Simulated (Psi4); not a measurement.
# TD-PBE/def2-TZVP (save jk yes, sweep point 4) run of CHCl2F (dichlorofluoromethane)

Wanted: the vertical excitations of CHCl2F (dichlorofluoromethane). 

Program for the calculation: Psi4 1.11.

## 1. The molecule

CHCl2F: 5 atoms, total charge 0, spin state singlet. As SMILES, `FC(Cl)Cl`. Geometry: relaxed at PBE0-D4/def2-TZVP.

Bond lengths: F1–C2 1.340 Å, C2–Cl3 1.759 Å, C2–Cl4 1.759 Å, C2–H5 1.088 Å. Angles: F1–C2–Cl3 109.4°, F1–C2–Cl4 109.4°, Cl3–C2–Cl4 111.6°, F1–C2–H5 109.7°, Cl3–C2–H5 108.4°, Cl4–C2–H5 108.4°.

## 2. The excited states at TD-PBE/def2-TZVP (save jk yes, sweep point 4)

calc.in

```
memory 1600 MB

molecule {
  0 1
  F     -0.590600     0.132500     1.230400
  C      0.006400     0.099400     0.030700
  Cl     1.459900    -0.886800     0.126900
  Cl    -1.120400    -0.525200    -1.167100
  H      0.294600     1.106400    -0.262500
  symmetry c1
}

set globals {
  basis def2-TZVP
  puream true
  scf_type pk
  dft_radial_points 99
  dft_spherical_points 590
  save_jk true
}

from psi4.driver.procrouting.response.scf_response import tdscf_excitations
e_tot, wfn = energy('pbe', return_wfn=True)
states = tdscf_excitations(wfn, states=5, tda=False)
print_variables()
```

Command:

```console
$ psi4 -n 1 calc.in calc.out
```

calc.out:

```text
[...]
  Running in c1 symmetry.
[...]
  Nuclear repulsion =  211.954260524294256
[...]
  Multiplicity = 1
[...]
  Nalpha       = 25
  Nbeta        = 25
[...]
    Number of basis functions: 142
[...]
   @RKS iter   1: -1058.40901349730916    4.72073e-02   3.89769e-03 DIIS/ADIIS
[...]
   @RKS iter   9: -1058.51363377848838   -2.08245e-08   3.90356e-07 DIIS
[...]
    Orbital Energies [Eh]
    ---------------------
    Doubly Occupied:
       1A   -100.680822     2A   -100.680820     3A    -24.298596
       4A    -10.082904     5A     -9.195572     6A     -9.195566
       7A     -7.019395     8A     -7.019391     9A     -7.008455
      10A     -7.008454    11A     -7.008181    12A     -7.008180
      13A     -1.166318    14A     -0.838130    15A     -0.774624
      16A     -0.617790    17A     -0.515885    18A     -0.481800
      19A     -0.473011    20A     -0.364719    21A     -0.364300
      22A     -0.317203    23A     -0.296355    24A     -0.293274
      25A     -0.281799
[...]
  @RKS Final Energy: -1058.51363377848838
   => Energetics <=
    Nuclear Repulsion Energy =            211.9542605242942557
    One-Electron Energy =               -1883.7759450756432216
    Two-Electron Energy =                 685.5483676785438547
    DFT Exchange-Correlation Energy =     -72.2403169056834429
    Empirical Dispersion Energy =           0.0000000000000000
    VV10 Nonlocal Energy =                  0.0000000000000000
    Total Energy =                      -1058.5136337784883835
[...]
 Multipole Moments:
 ------------------------------------------------------------------------------------
     Multipole            Electronic (a.u.)      Nuclear  (a.u.)        Total (a.u.)
 ------------------------------------------------------------------------------------
 L = 1.  Multiply by 2.5417464519 to convert [e a0] to [Debye]
 Dipole X            :         -0.4022541            0.5410048            0.1387507
 Dipole Y            :         -0.9945134            1.4021284            0.4076150
 Dipole Z            :          0.5241238           -0.6868901           -0.1627663
 Magnitude           :                                                    0.4603201
[...]
**********                               WARNING                                **********
**********       The names of excited state variables changed between 1.5       **********
[...]
**********                               WARNING                                **********
**********  Length-gauge rotatory strengths are **NOT** gauge-origin invariant  **********
[...]
                                    Excitation Energy         Total Energy        Oscillator Strength             Rotatory Strength
[...]
Excited State    1 (1 A):   0.24351 au   187.11 nm f = 0.0176
[...]
Excited State    2 (1 A):   0.25093 au   181.58 nm f = 0.0034
[...]
Excited State    3 (1 A):   0.25479 au   178.83 nm f = 0.0138
[...]
Excited State    4 (1 A):   0.27110 au   168.07 nm f = 0.0008
[...]
Excited State    5 (1 A):   0.28428 au   160.27 nm f = 0.0034
[...]
```

Run time: 3.6 min. Hardware: 1 thread of AMD EPYC 7R43 (Zen 3), shared host; peak memory 1.1 GiB.

The roots found:

```csv
excited state,energy (eV),strength,label
1,6.626,0.0176,A 1
2,6.828,0.0034,A 1
3,6.933,0.0138,A 1
4,7.377,0.0008,A 1
5,7.736,0.0034,A 1
```

## 3. Results

At TD-PBE/def2-TZVP (save jk yes, sweep point 4):

```
                              quantity           value
     ground-state or mean-field energy  -1058.51363 Eh
 dipole moment (PBE Kohn–Sham density)          1.17 D
  HOMO energy (PBE Kohn–Sham orbitals)        -7.67 eV
  LUMO energy (PBE Kohn–Sham orbitals)        -1.38 eV
HOMO–LUMO gap (PBE Kohn–Sham orbitals)         6.29 eV
              lowest excitation energy         6.63 eV
```

What this shows: The brightest of the 5 transitions from the ground state lies at 6.63 eV (187 nm, f = 0.018). The basis has no diffuse functions, so Rydberg states are missing or pushed up, and the true lowest state may lie lower. Roots above 7.7 eV lie over the negative of the HOMO energy, where those of Rydberg kind are poorly described; valence roots are less touched.
